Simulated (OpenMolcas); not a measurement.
# C3H2 (SMILES [CH]C#C) at UO3LYP/ANO-RCC-VDZ (DKH2)

What is the vertical electron affinity of C3H2 at UO3LYP/ANO-RCC-VDZ (DKH2)? 

The results are computed with OpenMolcas 26.06.

1 further run of the same task is left out (set aside as unsound or not needed).

## Step 1: The system as given

C3H2: 5 atoms, total charge 0, spin state triplet. SMILES: `[CH]C#C`. The coordinates come from a GFN2-xTB relaxation.

Bond lengths: C1–C2 1.261 Å, C2–C3 1.262 Å, C1–H4 1.048 Å, C3–H5 1.047 Å. Angles: C1–C2–C3 175.8°, C2–C1–H4 174.0°, C2–C3–H5 172.2°.

## Step 2: The charge distribution at UO3LYP/ANO-RCC-VDZ (DKH2)

Input file run.inp:

```
* C3H2 Kohn-Sham DFT
&GATEWAY
BASISSET
C.ANO-RCC-VDZ....
C1 -0.923870 0.606990 -0.606140 angstrom
C2 0.000820 0.001660 0.001450 angstrom
C3 0.873340 -0.679490 0.607010 angstrom
End of Basis
BASISSET
H.ANO-RCC-VDZ....
H4 -1.628170 1.198600 -1.108000 angstrom
H5 1.677880 -1.127760 1.105670 angstrom
End of Basis
&SEWARD
RELATIVISTIC = R02O02
EXPERT
&SCF
UHF
SPIN = 3
KSDFT = O3LYP
PRORBITALS = 1 1
```

On the command line:

```sh
$ export MOLCAS_MEM=1860
$ pymolcas run.inp > run.log
```

The log of the run:

```text
--- Start Module: gateway ---
[...]
--- Stop Module: gateway /rc=_RC_ALL_IS_WELL_ ---
--- Start Module: seward ---
[...]
 ###    WARNING:  EXPERT option is ON!                                       ###
 ###############################################################################
               SEWARD will generate:
[...]
      Basis functions           31
--- Stop Module: seward /rc=_RC_ALL_IS_WELL_ ---
[...]
--- Start Module: scf ---
[...]
       Convergence after  19 Iterations
[...]
::    Total KS-DFT energy                            -115.3479287985
[...]
      Total spin, S                                     1.0176408566
[...]
      Total electronic charge=   20.000000
      Total            charge=   -0.000000
[...]
      Dipole Moment (debye):
      Origin of the operator (angstrom)=   -0.0144   -0.0205    0.0007
                   X=  1.1407E-01               Y=  1.7211E-01               Z= -6.3529E-03           Total=  2.0658E-01
      Quadrupole Moment (debye*angstrom):
[...]
--- Stop Module: scf /rc=_RC_ALL_IS_WELL_ ---
[...]
```

It took 6.6 s on 1 thread of Arm Neoverse V1, shared host; peak memory 0.38 GiB.

Atomic charges (e):

```
atom  Mulliken  program's own
  C1    -0.095         -0.158
  C2    +0.066         -0.019
  C3    -0.093         -0.158
  H4    +0.062         +0.168
  H5    +0.061         +0.167
```

## Step 3: The doublet anion, same level

Input file run.inp:

```
&GATEWAY
 BASISSET
 C.ANO-RCC-VDZ....
 C1 -0.923870 0.606990 -0.606140 angstrom
 C2 0.000820 0.001660 0.001450 angstrom
 C3 0.873340 -0.679490 0.607010 angstrom
 End of Basis
 BASISSET
 H.ANO-RCC-VDZ....
 H4 -1.628170 1.198600 -1.108000 angstrom
 H5 1.677880 -1.127760 1.105670 angstrom
 End of Basis

&SEWARD
 RELATIVISTIC=R02O02
 EXPERT

&SCF
 UHF
 CHARGE=-1
 SPIN=2
 KSDFT=O3LYP
 PRORBITALS=1 1
```

On the command line:

```sh
$ export MOLCAS_MEM=1860
$ pymolcas run.inp > run.log
```

The log of the run:

```text
--- Start Module: gateway ---
[...]
--- Stop Module: gateway /rc=_RC_ALL_IS_WELL_ ---
--- Start Module: seward ---
[...]
 ###    WARNING:  EXPERT option is ON!                                       ###
 ###############################################################################
               SEWARD will generate:
[...]
      Basis functions           31
--- Stop Module: seward /rc=_RC_ALL_IS_WELL_ ---
[...]
--- Start Module: scf ---
[...]
       Convergence after  18 Iterations
[...]
::    Total KS-DFT energy                            -115.3374626842
[...]
      Total spin, S                                     0.5071454442
[...]
      Total electronic charge=   21.000000
      Total            charge=   -1.000000
[...]
      Dipole Moment (debye):
      Origin of the operator (angstrom)=   -0.0144   -0.0205    0.0007
                   X=  2.7766E-01               Y=  4.1549E-01               Z= -1.0464E-02           Total=  4.9984E-01
      Center of Charge (angstrom)
[...]
--- Stop Module: scf /rc=_RC_ALL_IS_WELL_ ---
[...]
```

Run time: 6.3 s. Hardware: 1 thread of Arm Neoverse V1, shared host; peak memory 0.38 GiB.

Atomic charges (e):

```
atom  Mulliken  program's own
  C1    -0.500         -0.572
  C2    +0.058         -0.050
  C3    -0.497         -0.573
  H4    -0.030         +0.098
  H5    -0.031         +0.097
```

## Step 4: Summary of results

Level: UO3LYP/ANO-RCC-VDZ (DKH2).

```
                                         quantity          value
                       triplet C3H2: total energy  -115.34793 Eh
                      triplet C3H2: dipole moment         0.21 D
 triplet C3H2: HOMO energy (highest over α and β)       -5.70 eV
  triplet C3H2: LUMO energy (lowest over α and β)       -2.61 eV
                               triplet C3H2: ⟨S²⟩          2.053
                      doublet anion: total energy  -115.33746 Eh
doublet anion: HOMO energy (highest over α and β)        3.23 eV
 doublet anion: LUMO energy (lowest over α and β)        4.51 eV
                              doublet anion: ⟨S²⟩          0.764
vertical electron affinity (to the doublet anion)      -0.285 eV
```

**Reading.** The anion lies 0.28 eV (6.6 kcal/mol) above the neutral: the electron isn't bound at this level, and such a value depends on the basis. Without diffuse functions anions come out too high. The HOMO (doublet anion) lies at positive energy, 3.23 eV; only total energies tell whether the electron is bound.
